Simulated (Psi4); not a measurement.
# A workflow on AlBH6 (H2Al(BH4))

We compute a structure relaxation (SVWN-RPA/STO-3G), then the harmonic vibrations, then a single-point energy (CCSD(T)/def2-TZVP), then the excited states (TDA-SVWN-RPA/STO-3G) of AlBH6 (H2Al(BH4)). 

The results are computed with Psi4 1.11.

**1. Starting point**

AlBH6: 8 atoms, total charge 0, spin state singlet. The shape comes from GFN2-xTB, which is rough for such elements, and wasn't checked as a minimum. The run starts from this shape.

Bond lengths: Al1–B3 2.216 Å, H2–B3 1.302 Å, B3–H4 1.300 Å, Al1–H5 1.552 Å, Al1–H6 1.552 Å, B3–H7 1.178 Å, B3–H8 1.177 Å. Some angles: Al1–B3–H2 52.2°, Al1–B3–H4 52.4°, Al1–B3–H7 119.0°, Al1–B3–H8 121.0°, B3–Al1–H5 123.7°, B3–Al1–H6 122.9°, H2–B3–H4 104.6°, H2–B3–H7 107.7°, H2–B3–H8 107.8°, H4–B3–H7 107.8°.

**2. A structure relaxation at SVWN-RPA/STO-3G (density fitting) (run 1)**

Contents of job.dat:

```
memory 1600 MB

molecule {
  0 1
  Al
  H 1 1.752129
  B 2 1.301867 1 91.80637
  H 3 1.299964 2 104.61102 1 1.12275
  H 1 1.552233 2 116.31593 3 -111.83579
  H 1 1.552099 5 113.39018 2 139.21892
  H 3 1.178201 4 107.78073 1 113.30898
  H 3 1.177349 7 119.98654 4 -123.95007
  symmetry c1
}

set {
  geom_maxiter 60
}

optimize("svwn/STO-3G")
print_variables()
```

The run is started by

```
$ psi4 -i job.dat -o job.out -n 1
```

job.out:

```text
Psi4 1.11 release

gradient() will perform analytic gradient computation.

   => Loading Basis Set <=

    Name: STO-3G
    Role: ORBITAL
    Keyword: BASIS

         ---------------------------------------------------------
                                   SCF
                              RKS Reference
                        1 Threads,   1525 MiB Core
         ---------------------------------------------------------

  ==> Geometry <==

    Molecular point group: c1
    Full point group: C1

    Geometry (in Angstrom), charge = 0, multiplicity = 1:

       Center              X                  Y                   Z               Mass
    ------------   -----------------  -----------------  -----------------  -----------------
         AL           0.000180989785     0.415962378613    -0.573211332941    26.981538530000
         H            0.000180989785     0.415962378613     1.178917667059     1.007825032230
         B            0.000180989785    -0.885257674229     1.219954964359    11.009305360000
[... 4 lines of this table left out ...]
         H            1.009149898053    -1.229647187717     1.719483014571     1.007825032230

  Running in c1 symmetry.

  Rotational constants: A =      2.21100  B =      0.30390  C =      0.28658 [cm^-1]
  Rotational constants: A =  66284.21676  B =   9110.78226  C =   8591.50753 [MHz]
  Nuclear repulsion =   50.055722376621347

  Charge       = 0
  Multiplicity = 1
  Electrons    = 24
  Nalpha       = 12
  Nbeta        = 12

  ==> Algorithm <==

  SCF Algorithm Type is DF.
  DIIS enabled.
  MOM disabled.
  Fractional occupation disabled.
  Guess Type is SAD.
  Energy threshold   = 1.00e-08
  Density threshold  = 1.00e-08
  Integral threshold = 1.00e-12

  ==> Primary Basis <==

  Basis Set: STO-3G
    Blend: STO-3G
    Number of shells: 14
    Number of basis functions: 20
    Number of Cartesian functions: 20
    Spherical Harmonics?: true
    Max angular momentum: 1

  ==> DFT Potential <==

   => LibXC <=

    Version 7.1.2

   => Composite Functional: SVWN <=

    Slater exchange
    Vosko, Wilk & Nusair (VWN5_RPA)

    Deriv               =              1
    GGA                 =          FALSE
    Meta                =          FALSE

    Exchange Hybrid     =          FALSE
    MP2 Hybrid          =          FALSE

   => Exchange Functionals <=

    1.0000         XC_LDA_X

   => Correlation Functionals <=

    1.0000   XC_LDA_C_VWN_RPA

   => LibXC Density Thresholds  <==

    XC_LDA_C_VWN_RPA:  1.00E-15
    XC_LDA_X:  1.00E-15

   => Molecular Quadrature <=

    Radial Scheme          =       TREUTLER
    Pruning Scheme         =           NONE
    Nuclear Scheme         =       TREUTLER

    Blocking Scheme        =         OCTREE
    BS radius alpha        =              1
    Pruning alpha          =              1
    Radial Points          =             75
    Spherical Points       =            302
    Total Points           =         171048
    Total Blocks           =           1350
    Max Points             =            256
    Max Functions          =             20
    Weights Tolerance      =       1.00E-15

   => Loading Basis Set <=

    Name: (STO-3G AUX)
    Role: JKFIT
    Keyword: DF_BASIS_SCF

  ==> Integral Setup <==

  DFHelper Memory: AOs need 0.002 GiB; user supplied 1.096 GiB.
  SCF_SUBTYPE=INCORE selected. In-core MEM_DF algorithm will be used.
  Using in-core AOs.

  ==> MemDFJK: Density-Fitted J/K Matrices <==

    J tasked:                   Yes
    K tasked:                    No
    wK tasked:                   No
    Memory [MiB]:              1121
    Algorithm:                 Core
    Schwarz Cutoff:           1E-12
    Mask sparsity (%):       0.5000
    Fitting Condition:        1E-10

   => Auxiliary Basis Set <=

  Basis Set: (STO-3G AUX)
    Blend: DEF2-UNIVERSAL-JKFIT
    Number of shells: 99
    Number of basis functions: 311
    Number of Cartesian functions: 364
    Spherical Harmonics?: true
    Max angular momentum: 4

  Cached 100.0% of DFT collocation blocks in 0.022 [GiB].

  Minimum eigenvalue in the overlap matrix is 2.2466085504E-01.
  Reciprocal condition number of the overlap matrix is 9.1343811814E-02.
    Using symmetric orthogonalization.

  ==> Pre-Iterations <==

  SCF Guess: Superposition of Atomic Densities via on-the-fly atomic UHF (no occupation information).

   -------------------------
    Irrep   Nso     Nmo
   -------------------------
     A         20      20
   -------------------------
    Total      20      20
   -------------------------

  ==> Iterations <==

                           Total Energy        Delta E     RMS |[F,P]|

   @DF-RKS iter SAD:  -265.11938744291410   -2.65119e+02   0.00000e+00
   @DF-RKS iter   1:  -266.57298277835417   -1.45360e+00   1.54700e-02 DIIS/ADIIS
   @DF-RKS iter   2:  -266.57615603617461   -3.17326e-03   1.48002e-02 DIIS/ADIIS
   @DF-RKS iter   3:  -266.64680071939250   -7.06447e-02   1.09631e-03 DIIS/ADIIS
   @DF-RKS iter   4:  -266.64712467936170   -3.23960e-04   3.80569e-04 DIIS/ADIIS
   @DF-RKS iter   5:  -266.64716931517899   -4.46358e-05   2.98719e-05 DIIS
   @DF-RKS iter   6:  -266.64716969360063   -3.78422e-07   3.83795e-06 DIIS
   @DF-RKS iter   7:  -266.64716970059618   -6.99555e-09   1.68819e-07 DIIS
   @DF-RKS iter   8:  -266.64716970060977   -1.35856e-11   4.64380e-08 DIIS
   @DF-RKS iter   9:  -266.64716970061085   -1.08002e-12   5.10064e-09 DIIS
  Energy and wave function converged.

  ==> Post-Iterations <==

   Electrons on quadrature grid:
      Ntotal   =   24.0000157294 ; deviation = 1.573e-05

    Orbital Energies [Eh]
    ---------------------

    Doubly Occupied:

[... 21 lines left out ...]
    Nuclear Repulsion Energy =             50.0557223766213468
[... 4 lines left out ...]
    VV10 Nonlocal Energy =                  0.0000000000000000
[... 91 lines left out ...]
    Weights Tolerance      =       1.00E-15
[... 140 lines left out ...]
    Weights Tolerance      =       1.00E-15
[... 44 lines left out ...]
   @DF-RKS iter   3:  -266.65455861581802   -1.37832e-04   1.09470e-04 DIIS/ADIIS
[... 4 lines left out ...]
   @DF-RKS iter   8:  -266.65456183086036   -2.27374e-13   9.32440e-10 DIIS
[... 18 lines left out ...]
    One-Electron Energy =                -472.5984104271034312
[... 4 lines left out ...]
    Total Energy =                       -266.6545618308603594
[... 107 lines left out ...]
	                                 ==> Convergence Check <==
[... 101 lines left out ...]
                           Total Energy        Delta E     RMS |[F,P]|
[... 5 lines left out ...]
   @DF-RKS iter   4:  -266.65683646806349   -2.72086e-07   2.86852e-06 DIIS
[... 10 lines left out ...]
    Final Occupation by Irrep:
[... 12 lines left out ...]
    DFT Exchange-Correlation Energy =     -24.0893264110385132
[... 18 lines left out ...]
 Dipole Y            :          1.5755967           -1.0504412            0.5251555
[... 98 lines left out ...]
	   Step    Total Energy     Delta E     Max Force     RMS Force      Max Disp      RMS Disp
[... 97 lines left out ...]
   @DF-RKS iter   1:  -266.65749135084064   -2.93826e-03   2.11476e-04 DIIS/ADIIS
[... 4 lines left out ...]
   @DF-RKS iter   6:  -266.65750769406117   -3.98472e-11   2.47002e-08 DIIS
[... 18 lines left out ...]
    Nuclear Repulsion Energy =             51.7842805250306526
[... 4 lines left out ...]
    VV10 Nonlocal Energy =                  0.0000000000000000
[... 60 lines left out ...]
    Weights Tolerance      =       1.00E-15
[... 129 lines left out ...]
    Weights Tolerance      =       1.00E-15
[... 24 lines left out ...]
   @DF-RKS iter   3:  -266.65758220332714   -2.55858e-06   9.10464e-06 DIIS
[... 10 lines left out ...]
    Final Occupation by Irrep:
[... 12 lines left out ...]
    DFT Exchange-Correlation Energy =     -24.0832593263446313
[... 18 lines left out ...]
 Dipole Y            :          1.7242875           -1.1403094            0.5839781
[... 98 lines left out ...]
	   Step    Total Energy     Delta E     Max Force     RMS Force      Max Disp      RMS Disp
[... 97 lines left out ...]
   @DF-RKS iter   1:  -266.65758557962840   -7.77372e-05   1.59970e-05 DIIS
[... 4 lines left out ...]
   @DF-RKS iter   6:  -266.65758570273925   -5.68434e-13   1.34309e-09 DIIS
[... 18 lines left out ...]
    One-Electron Energy =                -473.2438167671753035
[... 4 lines left out ...]
    Total Energy =                       -266.6575857027392544
[... 107 lines left out ...]
	                                 ==> Convergence Check <==
[... 101 lines left out ...]
                           Total Energy        Delta E     RMS |[F,P]|
[... 5 lines left out ...]
   @DF-RKS iter   4:  -266.65758692096517   -2.88424e-10   4.30679e-08 DIIS
[... 18 lines left out ...]
    Nuclear Repulsion Energy =             51.6815978067081829
[... 4 lines left out ...]
    VV10 Nonlocal Energy =                  0.0000000000000000
[... 60 lines left out ...]
    Weights Tolerance      =       1.00E-15
[... 129 lines left out ...]
    Weights Tolerance      =       1.00E-15
[... 24 lines left out ...]
   @DF-RKS iter   3:  -266.65758722771909   -4.36034e-09   5.54909e-07 DIIS
[... 31 lines left out ...]
  @DF-RKS Final Energy:  -266.65758722781828
[... 7 lines left out ...]
    Empirical Dispersion Energy =           0.0000000000000000
[... 18 lines left out ...]
 Dipole Z            :         -2.3706853            1.5659923           -0.8046930
[... 6 lines left out ...]
         ------------------------------------------------------------
                                   SCF GRAD
         ------------------------------------------------------------

  ==> Geometry <==

    Molecular point group: c1
    Full point group: C1

    Geometry (in Angstrom), charge = 0, multiplicity = 1:

       Center              X                  Y                   Z               Mass
    ------------   -----------------  -----------------  -----------------  -----------------
         AL          -0.000081109022     0.408533387886    -0.558862877302    26.981538530000
         H           -0.000081109022     0.408533387886     1.178259078877     1.007825032230
         B           -0.000081109022    -0.847523716310     1.159385497433    11.009305360000
[... 4 lines of this table left out ...]
         H            0.996247606636    -1.195524097595     1.650427903820     1.007825032230

  Nuclear repulsion =   51.679705869614629

   => Molecular Quadrature <=

    Radial Scheme          =       TREUTLER
    Pruning Scheme         =           NONE
    Nuclear Scheme         =       TREUTLER

    Blocking Scheme        =         OCTREE
    BS radius alpha        =              1
    Pruning alpha          =              1
    Radial Points          =             75
    Spherical Points       =            302
    Total Points           =         170847
    Total Blocks           =           1351
    Max Points             =            256
    Max Functions          =             20
    Weights Tolerance      =       1.00E-15

  -Total Gradient:
     Atom            X                  Y                   Z
    ------   -----------------  -----------------  -----------------
       1       -0.000035018733     0.000019583153    -0.000028558550
       2        0.000023950427    -0.000037867088     0.000008641743
       3        0.000013319265     0.000038161521    -0.000054907318
[... 4 lines of this table left out ...]
       8       -0.000026445964    -0.000025072623     0.000034364814

	total time  =          0 seconds =       0.00 minutes

    			-----------------------------------------

    			 OPTKING 3.0: for geometry optimizations

    			        with contributions from

    			-----------------------------------------

	                            ===> Fragment 1 <==

	 Z (Atomic Numbers)          Masses                          Geom
	      13.000000            26.981539         -0.00015327  0.77201622 -1.05609778
	       1.000000             1.007825         -0.00015327  0.77201622  2.22658696
	       5.000000            11.009305         -0.00015327 -1.60158771  2.19092106
[... 4 lines of this table left out ...]
	       1.000000             1.007825          1.88263513 -2.25921312  3.11885673

	 - Coordinate -           - BOHR/RAD -       - ANG/DEG -
	 R(1,2)           =         3.282685           1.737122
	 R(1,3)           =         4.022080           2.128393
	 R(1,4)           =         3.282667           1.737112
[... 53 lines of this table left out ...]
	 D(6,1,3,8)       =        -3.141617        -180.001413

	        --- Internal Coordinate Step in ANG or DEG, aJ/ANG or AJ/DEG ---
	-------------------------------------------------------------------------------
	           Coordinate      Previous         Force          Change          New
	           ----------      --------        ------          ------        ------
	               R(1,2)       1.73712       -0.00009       -0.00023       1.73689
	               R(1,3)       2.12839       -0.00007        0.00006       2.12845
	               R(1,4)       1.73711       -0.00008       -0.00023       1.73688
[... 53 lines of this table left out ...]
	           D(6,1,3,8)    -180.00141        0.00000        0.00141    -180.00000
	-------------------------------------------------------------------------------

	                                 ==> Convergence Check <==

	Measures of convergence in internal coordinates in au.

	Criteria marked as inactive (o), active & met (*), and active & unmet ( ).

	----------------------------------------------------------------------------------------------
	   Step    Total Energy     Delta E     Max Force     RMS Force      Max Disp      RMS Disp
	----------------------------------------------------------------------------------------------
	  Convergence Criteria     1.00e-06 *    3.00e-04 *             o    1.20e-03 *             o
	----------------------------------------------------------------------------------------------
	     8    -266.65758723   -3.07e-07 *    2.82e-05 *    1.02e-05 o    1.79e-03      7.67e-04 o  ~
	----------------------------------------------------------------------------------------------

Next Geometry in Ang
	Fragment 1 (Ang)

	   Al  -0.0000296853   0.4084999249  -0.5588214225
	    H  -0.0009893755   0.4085903442   1.1780671485
	    B  -0.0000720823  -0.8475851475   1.1594750322
[... 4 lines of this table left out ...]
	    H   0.9969025388  -1.1949458264   1.6496542693

    Final optimized geometry and variables:
    Molecular point group: c1
    Full point group: C1

    Geometry (in Angstrom), charge = 0, multiplicity = 1:

    AL
    H             1    1.737122
    B             2    1.256199      1   89.139135
    H             3    1.256195      2  109.380556      1    0.879601
    H             1    1.496321      2  109.550628      3 -105.676476
    H             1    1.496263      5  130.679178      2  141.228109
    H             3    1.163881      4  107.236488      1  115.098213
    H             3    1.164001      7  118.745365      4 -121.305647

  Variable Map:
  ----------------------------------------------------------------------------
  "CURRENT ENERGY"              =>    -266.657587227818
  "CURRENT REFERENCE ENERGY"    =>    -266.657587227818
  "DD SOLVATION ENERGY"         =>       0.000000000000
  "DFT FUNCTIONAL TOTAL ENERGY" =>    -266.657587227818
  "DFT TOTAL ENERGY"            =>    -266.657587227818
  "DFT VV10 ENERGY"             =>       0.000000000000
  "DFT XC ENERGY"               =>     -24.083198033278
  "GRID ELECTRONS ALPHA"        =>      12.000005610550
  "GRID ELECTRONS BETA"         =>      12.000005610550
  "GRID ELECTRONS TOTAL"        =>      24.000011221099
  "NUCLEAR REPULSION ENERGY"    =>      51.679705869615
  "ONE-ELECTRON ENERGY"         =>    -473.225925101586
  "OPTIMIZATION ITERATIONS"     =>       8.000000000000
  "PCM POLARIZATION ENERGY"     =>       0.000000000000
  "PE ENERGY"                   =>       0.000000000000
  "SCF ITERATION ENERGY"        =>    -266.657587227818
  "SCF ITERATIONS"              =>       5.000000000000
  "SCF TOTAL ENERGY"            =>    -266.657587227818
  "TWO-ELECTRON ENERGY"         =>     178.971830037431
  "XC GRID RADIAL POINTS"       =>      75.000000000000
  "XC GRID SPHERICAL POINTS"    =>     302.000000000000
  "XC GRID TOTAL POINTS"        =>  170847.000000000000

  Array Variable Map:
  ----------------------------------------------------------------------------
  "CURRENT DIPOLE"              =>       0.003401669667 ... -0.804693006532 1 by 3
  "CURRENT GRADIENT"            =>      -0.000035018733 ... 0.000034364814 8 by 3
  "DFT TOTAL GRADIENT"          =>      -0.000035018733 ... 0.000034364814 8 by 3
  "SCF DIPOLE"                  =>       0.003401669667 ... -0.804693006532 1 by 3
  "SCF TOTAL ENERGIES"          =>    -266.657584830605 ... -266.657587227818 1 by 6
  "SCF TOTAL GRADIENT"          =>      -0.000035018733 ... 0.000034364814 8 by 3

    Psi4 run time: 0:00:18.22

[set-up sections that repeat, and orbital energies of the middle runs, are left out above]
```

The script printed:

```text
Optimizer: Optimization complete!
```

Run time: 20 s. Hardware: 1 thread of AMD EPYC 7R43 (Zen 3), shared host; peak memory 0.26 GiB.

Step by step:

| step | energy from the first frame kept (eV) | largest force (eV/Å) |
| --- | --- | --- |
| 0 | 0.0000 | 1.2389 |
| 1 | -0.2011 | 0.7755 |
| 2 | -0.2630 | 0.3880 |
| 3 | -0.2813 | 0.2210 |
| 4 | -0.2833 | 0.0477 |
| 5 | -0.2834 | 0.0146 |
| 6 | -0.2835 | 0.0085 |
| 7 | -0.2835 | 0.0035 |

After the run. Bond lengths: Al1–B3 2.128 Å, H2–B3 1.256 Å, B3–H4 1.256 Å, Al1–H5 1.496 Å, Al1–H6 1.496 Å, B3–H7 1.164 Å, B3–H8 1.164 Å. Some angles: Al1–B3–H2 54.7°, Al1–B3–H4 54.7°, Al1–B3–H7 120.1°, Al1–B3–H8 121.1°, B3–Al1–H5 114.9°, B3–Al1–H6 114.5°, H2–B3–H4 109.4°, H2–B3–H7 107.2°, H2–B3–H8 107.0°, H4–B3–H7 107.2°.

**3. The harmonic vibrations at SVWN-RPA/STO-3G (density fitting) (run 2)**

Contents of job.inp:

```
memory 1600 mb

molecule {
  0 1
  Al
  H 1 1.737123
  B 2 1.256199 1 89.13912
  H 3 1.256196 2 109.38056 1 0.8796
  H 1 1.496322 4 109.55232 3 105.67417
  H 1 1.496262 5 130.67921 2 141.22814
  H 3 1.163881 4 107.23653 1 115.09818
  H 3 1.164 7 118.74533 4 -121.30567
  symmetry c1
}

set globals {
  basis                      STO-3G
  reference                  rks
  t                          298.15
  rotational_symmetry_number 2
}

e_tot, wfn = frequencies("svwn", return_wfn=True)
```

The run is started by

```
$ psi4 job.inp job.out -n 1
```

job.out, cut to the lines that bear on the results:

```text
[...]
  Running in c1 symmetry.
[...]
  Nuclear repulsion =   51.679698591536344
[...]
  Multiplicity = 1
[...]
  Nalpha       = 12
  Nbeta        = 12
[...]
    Number of basis functions: 20
[...]
   @DF-RKS iter   1:  -266.59098916069229   -1.39852e+00   1.48777e-02 DIIS/ADIIS
[...]
  -Total Gradient:
     Atom            X                  Y                   Z
    ------   -----------------  -----------------  -----------------
       1       -0.000035746561     0.000019674887    -0.000028782096
       2        0.000023904034    -0.000037824217     0.000008800519
       3        0.000013644674     0.000037883506    -0.000054486879
       4        0.000022597282     0.000005599412     0.000039387349
       5        0.000001024617     0.000004535504    -0.000005740841
       6       -0.000001114973    -0.000000304197    -0.000000287001
       7        0.000005632963    -0.000000382935     0.000001183150
       8       -0.000026897755    -0.000024962412     0.000034199515
[...]
   @DF-RKS iter   9:  -266.65758722771869   -4.54747e-13   2.74450e-09 DIIS
[...]
  @DF-RKS Final Energy:  -266.65758722771869
   => Energetics <=
    Nuclear Repulsion Energy =             51.6796985915363507
    One-Electron Energy =                -473.2259105834847901
    Two-Electron Energy =                 178.9718227820368384
    DFT Exchange-Correlation Energy =     -24.0831980178071134
    Empirical Dispersion Energy =           0.0000000000000000
    VV10 Nonlocal Energy =                  0.0000000000000000
    Total Energy =                       -266.6575872277186932
[...]
  ==> Harmonic Vibrational Analysis <==
[...]
  Freq [cm^-1]                 172.8923            491.9327            631.6106
[...]
  IR activ [km/mol]             7.7723              0.0008             43.4665
[...]
  Freq [cm^-1]                 637.3283            663.6496            850.5020
[...]
  IR activ [km/mol]            55.7441             163.7472            235.0315
[...]
  Freq [cm^-1]                 933.9937           1090.7714           1307.8499
[...]
  IR activ [km/mol]            20.3285              0.0047             44.0194
[...]
  Freq [cm^-1]                1320.2491           1630.0858           1644.4032
[...]
  IR activ [km/mol]             0.0138              0.0671             245.2101
[...]
  Freq [cm^-1]                2343.2623           2361.5825           2480.7547
[...]
  Freq [cm^-1]                2545.3004           2987.6427           3122.1289
[...]
```

Standard output:

```text
Warning: used thermodynamics relations inappropriate for low-frequency modes: ['172.8923' '491.9327']
```

It took 27 s on 1 thread of AMD EPYC 7R43 (Zen 3), shared host; peak memory 0.25 GiB.

(Continued in part 2 of 2.)
